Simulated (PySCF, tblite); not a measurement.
# C₄H₆O₂: protonation

Aim: compute the protonation of C₄H₆O₂ (`C=COC(C)=O`).

Programs: tblite 0.8.0 and PySCF 2.14.0, with routines of our own; each step states its level. All values are computed. Atoms count from 0.

## 1. The system as given

12 atoms, charge 0, multiplicity 1; geometry from: start built from the parent or by distance geometry.

## 2. Optimising the geometry with GFN2-xTB

The job: settings as JSON, then the geometry in Å.

```
{"job": {"kind": "relax", "xc": "GFN2-xTB", "basis": "xTB"}, "charge": 0, "multiplicity": 1}
C     -2.296500     0.159800     1.087100
C     -1.320300    -0.398700     0.402200
O     -0.113600     0.278300     0.152900
C      0.827200    -0.392900    -0.563600
C      2.017700     0.475600    -0.740800
O      0.749000    -1.564800    -0.950100
H     -2.241400     1.196300     1.430400
H     -3.213400    -0.373600     1.306100
H     -1.337500    -1.433900     0.061400
H      2.425000     0.776600     0.219400
H      2.782300    -0.073700    -1.311000
H      1.723900     1.349600    -1.337200
```

Started as:

```sh
$ OMP_NUM_THREADS=1 python redox_run.py task.json out
```

One launch serves the whole session: the jobs run in the order shown.

What it wrote:

```text
step      E/eV     max force
  0    -536.83354    2.769
  1    -536.88028    3.242
  2    -536.93983    0.375
  3    -536.94617    0.260
  4    -536.95013    0.213
  5    -536.95197    0.132
  6    -536.95362    0.127
  7    -536.95425    0.061
  8    -536.95453    0.052
  9    -536.95477    0.042
 10    -536.95489    0.034
 11    -536.95499    0.029
 12    -536.95509    0.029
 13    -536.95517    0.035
 14    -536.95525    0.027
 15    -536.95533    0.034
 16    -536.95541    0.029
 17    -536.95547    0.021
 18    -536.95552    0.020
 19    -536.95557    0.028
 20    -536.95563    0.029
 21    -536.95569    0.023
 22    -536.95575    0.021
 23    -536.95578    0.018
 24    -536.95581    0.016
 25    -536.95586    0.019
 26    -536.95589    0.017
 27    -536.95592    0.011
 28    -536.95592    0.005
```

Along the way:

| step | energy from step 0 (eV) | largest force (eV/Å) |
| --- | --- | --- |
| 0 | 0.0000 | 2.7694 |
| 1 | -0.0467 | 3.2422 |
| 2 | -0.1063 | 0.3752 |
| 3 | -0.1126 | 0.2601 |
| 4 | -0.1166 | 0.2130 |
| 5 | -0.1184 | 0.1320 |
| 6 | -0.1201 | 0.1271 |
| 7 | -0.1207 | 0.0605 |
| 8 | -0.1210 | 0.0520 |
| 9 | -0.1212 | 0.0419 |
| 10 | -0.1214 | 0.0336 |
| 11 | -0.1214 | 0.0291 |
| 12 | -0.1216 | 0.0285 |
| 13 | -0.1216 | 0.0347 |
| 14 | -0.1217 | 0.0275 |
| 15 | -0.1218 | 0.0340 |
| 16 | -0.1219 | 0.0292 |
| 17 | -0.1219 | 0.0211 |
| 18 | -0.1220 | 0.0203 |
| 19 | -0.1220 | 0.0275 |
| 20 | -0.1221 | 0.0295 |
| 21 | -0.1222 | 0.0229 |
| 22 | -0.1222 | 0.0213 |
| 23 | -0.1222 | 0.0184 |
| 24 | -0.1223 | 0.0160 |
| 25 | -0.1223 | 0.0191 |
| 26 | -0.1223 | 0.0166 |
| 27 | -0.1224 | 0.0112 |
| 28 | -0.1224 | 0.0054 |

Distances of close pairs at the start and the end, largest changes first:

| bond | before (Å) | after (Å) | change (Å) |
| --- | --- | --- | --- |
| C3–O5 | 1.236 | 1.200 | -0.036 |
| C1–O2 | 1.406 | 1.376 | -0.030 |
| C3–C4 | 1.484 | 1.503 | +0.019 |
| C0–H6 | 1.093 | 1.075 | -0.018 |
| C4–H10 | 1.101 | 1.085 | -0.015 |
| C4–H11 | 1.098 | 1.087 | -0.011 |
| O2–C3 | 1.360 | 1.349 | -0.011 |
| C0–H7 | 1.083 | 1.073 | -0.010 |

The next job starts from the end point, and lists it.

## 3. Vibrational analysis with GFN2-xTB

The job: settings as JSON, then the geometry in Å.

```
{"job": {"kind": "ir", "xc": "GFN2-xTB", "basis": "xTB"}, "charge": 0, "multiplicity": 1}
C     -2.283228     0.172626     1.077941
C     -1.309186    -0.422807     0.416634
O     -0.136519     0.237549     0.132065
C      0.825254    -0.416315    -0.552010
C      2.017242     0.477349    -0.754130
O      0.723779    -1.548991    -0.935253
H     -2.191790     1.190232     1.413800
H     -3.194771    -0.349831     1.296893
H     -1.349873    -1.443040     0.056154
H      2.399642     0.795604     0.212750
H      2.786511    -0.057815    -1.301662
H      1.715336     1.364067    -1.306329
```

What it wrote:

```text
mode    cm-1     km/mol
  1     -23.7      0.51
  2      93.1      1.28
  3     151.3      5.55
  4     192.5      6.90
  5     387.1      6.40
  6     426.5      0.04
  7     564.2     11.20
  8     632.3     11.13
  9     688.4      4.28
 10     853.4     14.06
 11     868.2      7.08
 12     985.1      8.38
 13    1003.7      2.48
 14    1005.7     63.26
 15    1007.7     45.46
 16    1147.3    178.26
 17    1180.3    494.03
 18    1268.4      3.65
 19    1365.8     38.26
 20    1370.0      6.77
 21    1442.3     13.92
 22    1442.5     15.05
 23    1698.2     36.41
 24    1786.9    502.20
 25    3034.9      4.52
 26    3041.2      2.20
 27    3058.4     13.24
 28    3072.1      6.95
 29    3127.8      4.11
 30    3169.4     17.22
ZPE 239.781  H(298)-E 260.876  G(298)-E 158.386 kJ/mol  S 343.75 J/(mol K)
```

Which atoms move in the most intense modes:

| cm⁻¹ | km/mol | atoms |
| --- | --- | --- |
| 1006 | 63.3 | H11 20 %, H9 19 %, C3 17 %, H8 13 % |
| 1008 | 45.5 | O2 29 %, H10 20 %, H7 12 %, C4 12 % |
| 1147 | 178.3 | C1 41 %, O2 32 %, H6 10 % |
| 1180 | 494.0 | C3 60 %, O2 16 %, H10 13 % |
| 1366 | 38.3 | H9 19 %, H11 19 %, H10 16 %, H7 15 % |
| 1698 | 36.4 | C1 50 %, C0 42 % |
| 1787 | 502.2 | C3 63 %, O5 35 % |
| 3169 | 17.2 | H7 67 %, H6 23 % |

## 4. Relaxing the molecule at PBE0-D3(BJ)/def2-SVP

Settings changed since step 3:

```diff
@@ -1,2 +1,2 @@
-{"job": {"kind": "ir", "xc": "GFN2-xTB", "basis": "xTB"}, "charge": 0, "multiplicity": 1}
+{"job": {"xc": "PBE0", "basis": "def2-SVP", "d3": "d3bj", "grid": 1, "kind": "geom"}, "charge": 0, "multiplicity": 1}
 C     -2.283228     0.172626     1.077941
```

What it wrote:

```text
step   0  E = -305.90451393  max force = 0.011848
step   1  E = -305.90551332  max force = 0.003152
step   2  E = -305.90553424  max force = 0.000683
step   3  E = -305.90553754  max force = 0.000324
optimisation converged
```

Run time: 17 s. Hardware: 1 thread of Intel Xeon Platinum 8488C, shared host.

Step by step:

| step | energy from step 0 (eV) | largest force component (eV/Å) |
| --- | --- | --- |
| 0 | 0.0000 | 0.6092 |
| 1 | -0.0272 | 0.1621 |
| 2 | -0.0278 | 0.0351 |
| 3 | -0.0279 | 0.0167 |

Distances of close pairs at the start and the end, largest changes first:

| bond | before (Å) | after (Å) | change (Å) |
| --- | --- | --- | --- |
| C0–H7 | 1.073 | 1.090 | +0.017 |
| C0–H6 | 1.075 | 1.092 | +0.017 |
| C4–H9 | 1.087 | 1.100 | +0.012 |
| C4–H11 | 1.087 | 1.100 | +0.012 |
| C0–C1 | 1.319 | 1.329 | +0.010 |
| C1–H8 | 1.083 | 1.093 | +0.010 |
| C4–H10 | 1.085 | 1.095 | +0.010 |
| O2–C3 | 1.349 | 1.358 | +0.009 |

The next job starts from the end point, and lists it.

| at the end point | value |
| --- | --- |
| point group (found at 0.08 Å tolerance) | Cs |
| rotational constants (GHz, main isotopes) | 9.449, 2.250, 1.838 |
| dipole moment (D) | 1.70 |

## 5. Harmonic vibrations (C₄H₆O₂): PBE0-D3(BJ)/def2-SVP

The job: settings as JSON, then the geometry in Å.

```
{"job": {"xc": "PBE0", "basis": "def2-SVP", "d3": "d3bj", "grid": 2, "kind": "hessian"}, "charge": 0, "multiplicity": 1}
C     -2.300449     0.149065     1.053145
C     -1.308039    -0.443225     0.396639
O     -0.149845     0.235037     0.129732
C      0.840632    -0.409515    -0.539544
C      2.014520     0.499839    -0.730245
O      0.757197    -1.545680    -0.911090
H     -2.216662     1.183123     1.394063
H     -3.217443    -0.403362     1.258605
H     -1.323726    -1.471722     0.028213
H      2.390951     0.832004     0.248198
H      2.801553    -0.027900    -1.279159
H      1.703731     1.399670    -1.280569
```

What it wrote:

```text
coarse grid: 10240 points
cycle   1  E = -305.6983944333  dE =  8.832e-01  |g| = 8.682e-01  |ddm| = 3.605e+00
cycle   2  E = -305.3571326851  dE =  3.413e-01  |g| = 1.590e+00  |ddm| = 2.115e+00
cycle   3  E = -305.8353903761  dE = -4.783e-01  |g| = 2.611e-01  |ddm| = 1.547e+00
cycle   4  E = -305.8483454079  dE = -1.296e-02  |g| = 7.370e-02  |ddm| = 2.524e-01
cycle   5  E = -305.8492382996  dE = -8.929e-04  |g| = 2.075e-02  |ddm| = 5.842e-02
cycle   6  E = -305.8493357142  dE = -9.741e-05  |g| = 4.404e-03  |ddm| = 1.881e-02
cycle   7  E = -305.8493393362  dE = -3.622e-06  |g| = 2.007e-03  |ddm| = 4.969e-03
final grid: 99480 points
cycle   8  E = -305.9055225890  dE = -4.922e-06  |g| = 1.291e-02  |ddm| = 2.280e-02
cycle   9  E = -305.9054687575  dE =  5.383e-05  |g| = 2.095e-02  |ddm| = 2.610e-02
cycle  10  E = -305.9055555765  dE = -8.682e-05  |g| = 2.011e-03  |ddm| = 1.700e-02
cycle  11  E = -305.9055563550  dE = -7.786e-07  |g| = 3.583e-04  |ddm| = 1.623e-03
cycle  12  E = -305.9055563797  dE = -2.467e-08  |g| = 1.037e-04  |ddm| = 3.678e-04
cycle  13  E = -305.9055563818  dE = -2.040e-09  |g| = 4.223e-05  |ddm| = 1.163e-04
cycle  14  E = -305.9055563822  dE = -4.223e-10  |g| = 9.290e-06  |ddm| = 4.145e-05
cycle  15  E = -305.9055563822  dE = -2.024e-11  |g| = 2.066e-06  |ddm| = 1.053e-05
converged SCF energy = -305.9055563822

mode    cm-1
  1      66.5
  2     101.1
  3     154.3
  4     214.6
  5     410.6
  6     455.7
  7     591.8
  8     664.1
  9     732.4
 10     866.7
 11     893.2
 12     997.7
 13    1011.6
 14    1046.7
 15    1049.7
 16    1202.2
 17    1281.8
 18    1307.1
 19    1385.2
 20    1400.1
 21    1435.4
 22    1443.2
 23    1751.1
 24    1903.5
 25    3081.1
 26    3173.7
 27    3190.7
 28    3221.8
 29    3239.2
 30    3304.1
ZPE 248.685  H(298)-E 269.047  G(298)-E 168.531 kJ/mol  S 337.13 J/(mol K)
```

It took 3.2 min on 1 thread of Intel Xeon Platinum 8488C, shared host; peak memory 1.7 GiB.

Zero-point energy 248.69 kJ/mol (xTB gave 239.78).

## 6. Single point (C₄H₆O₂): wB97X-D3(BJ)/def2-TZVP

Geometry: PBE0-D3(BJ)/def2-SVP.

Settings changed since step 5:

```diff
@@ -1,2 +1,2 @@
-{"job": {"xc": "PBE0", "basis": "def2-SVP", "d3": "d3bj", "grid": 2, "kind": "hessian"}, "charge": 0, "multiplicity": 1}
+{"job": {"kind": "sp", "xc": "wB97X", "basis": "def2-TZVP", "d3": "d3bj", "grid": 2}, "charge": 0, "multiplicity": 1}
 C     -2.300449     0.149065     1.053145
```

What it wrote:

```text
coarse grid: 10240 points
cycle   1  E = -306.5323970645  dE =  1.107e+00  |g| = 9.251e-01  |ddm| = 2.558e+00
cycle   2  E = -306.4587355124  dE =  7.366e-02  |g| = 1.203e+00  |ddm| = 1.201e+00
cycle   3  E = -306.6973018296  dE = -2.386e-01  |g| = 1.221e-01  |ddm| = 7.258e-01
cycle   4  E = -306.6994091706  dE = -2.107e-03  |g| = 6.430e-02  |ddm| = 8.737e-02
cycle   5  E = -306.7001309194  dE = -7.217e-04  |g| = 9.880e-03  |ddm| = 4.452e-02
cycle   6  E = -306.7001592627  dE = -2.834e-05  |g| = 4.295e-03  |ddm| = 1.399e-02
cycle   7  E = -306.7001645937  dE = -5.331e-06  |g| = 1.365e-03  |ddm| = 4.845e-03
final grid: 99480 points
cycle   8  E = -306.6935034613  dE = -4.541e-05  |g| = 6.648e-03  |ddm| = 4.113e-02
cycle   9  E = -306.6935024559  dE =  1.005e-06  |g| = 7.115e-03  |ddm| = 6.542e-03
cycle  10  E = -306.6935104803  dE = -8.024e-06  |g| = 4.052e-04  |ddm| = 3.524e-03
cycle  11  E = -306.6935105026  dE = -2.227e-08  |g| = 2.803e-04  |ddm| = 3.541e-04
cycle  12  E = -306.6935105161  dE = -1.355e-08  |g| = 7.186e-05  |ddm| = 1.939e-04
cycle  13  E = -306.6935105172  dE = -1.117e-09  |g| = 2.170e-05  |ddm| = 5.261e-05
converged SCF energy = -306.6935105172
```

Run time: 13 s. Hardware: 1 thread of Intel Xeon Platinum 8488C, shared host; peak memory 0.75 GiB.

## 7. Relaxing the molecule with GFN2-xTB

This step treats C₄H₇O₂+, `C=C/[O+]=C(/C)O`.

The job: settings as JSON, then the geometry in Å.

```
{"job": {"kind": "relax", "xc": "GFN2-xTB", "basis": "xTB"}, "charge": 1, "multiplicity": 1}
C     -2.284200     0.142900     1.047900
C     -1.318800    -0.434600     0.373600
O     -0.132400     0.227400     0.132900
C      0.838100    -0.394900    -0.560100
C      2.011300     0.496000    -0.718900
O      0.746200    -1.547400    -0.919900
H     -2.216200     1.189000     1.383100
H     -3.206000    -0.394300     1.263600
H     -1.314700    -1.478600     0.027000
H      2.381600     0.829300     0.253500
H      2.794600    -0.031900    -1.286000
H      1.695300     1.393000    -1.280700
H      0.988900    -2.425700    -1.271900
```

What it wrote:

```text
step      E/eV     max force
  0    -537.64072    5.254
  1    -537.80696    4.678
  2    -537.98849    1.432
  3    -538.09299    1.488
  4    -538.20172    2.255
  5    -538.27207    1.674
  6    -538.36119    0.664
  7    -538.38804    0.784
  8    -538.42919    0.986
  9    -538.47106    0.694
 10    -538.49524    0.488
 11    -538.52019    0.502
 12    -538.54130    0.644
 13    -538.55393    0.363
 14    -538.56014    0.189
 15    -538.56487    0.172
 16    -538.56777    0.204
 17    -538.56957    0.124
 18    -538.57078    0.083
 19    -538.57173    0.082
 20    -538.57238    0.079
 21    -538.57277    0.057
 22    -538.57306    0.053
 23    -538.57335    0.055
 24    -538.57359    0.056
 25    -538.57376    0.034
 26    -538.57386    0.031
 27    -538.57396    0.037
 28    -538.57406    0.047
 29    -538.57416    0.039
 30    -538.57428    0.031
 31    -538.57444    0.045
 32    -538.57464    0.047
 33    -538.57481    0.035
 34    -538.57491    0.026
 35    -538.57497    0.025
 36    -538.57502    0.026
 37    -538.57505    0.023
 38    -538.57507    0.011
 39    -538.57508    0.011
 40    -538.57510    0.015
 41    -538.57512    0.020
 42    -538.57513    0.017
 43    -538.57514    0.007
 44    -538.54279    0.875
 45    -538.56720    0.420
 46    -538.57569    0.271
 47    -538.57684    0.150
 48    -538.57738    0.049
 49    -538.57748    0.042
 50    -538.57757    0.022
 51    -538.57759    0.018
 52    -538.57761    0.012
 53    -538.57763    0.013
 54    -538.57764    0.009
```

Step by step: (not every step is listed) (the energy doesn't fall at every step)

| step | energy from step 0 (eV) | largest force (eV/Å) |
| --- | --- | --- |
| 0 | 0.0000 | 5.2543 |
| 1 | -0.1662 | 4.6781 |
| 2 | -0.3478 | 1.4315 |
| 3 | -0.4523 | 1.4882 |
| 4 | -0.5610 | 2.2554 |
| 5 | -0.6313 | 1.6742 |
| 6 | -0.7205 | 0.6641 |
| 7 | -0.7473 | 0.7836 |
| 8 | -0.7885 | 0.9864 |
| 12 | -0.9006 | 0.6439 |
| 16 | -0.9271 | 0.2041 |
| 20 | -0.9317 | 0.0793 |
| 24 | -0.9329 | 0.0563 |
| 28 | -0.9333 | 0.0469 |
| 32 | -0.9339 | 0.0473 |
| 36 | -0.9343 | 0.0258 |
| 40 | -0.9344 | 0.0149 |
| 44 | -0.9021 | 0.8751 |
| 48 | -0.9367 | 0.0495 |
| 49 | -0.9368 | 0.0422 |
| 50 | -0.9369 | 0.0218 |
| 51 | -0.9369 | 0.0182 |
| 52 | -0.9369 | 0.0122 |
| 53 | -0.9369 | 0.0130 |
| 54 | -0.9369 | 0.0095 |

Distances of close pairs at the start and the end, largest changes first:

| bond | before (Å) | after (Å) | change (Å) |
| --- | --- | --- | --- |
| C3–O5 | 1.211 | 1.296 | +0.085 |
| O2–C3 | 1.345 | 1.267 | -0.078 |
| C0–H6 | 1.101 | 1.077 | -0.023 |
| C1–H8 | 1.100 | 1.079 | -0.021 |
| C1–O2 | 1.380 | 1.399 | +0.019 |
| C4–H10 | 1.102 | 1.087 | -0.014 |
| C0–H7 | 1.088 | 1.075 | -0.013 |
| C4–H11 | 1.105 | 1.094 | -0.011 |

The next job starts from the end point, and lists it.

(Part 1 of 3 ends here.)
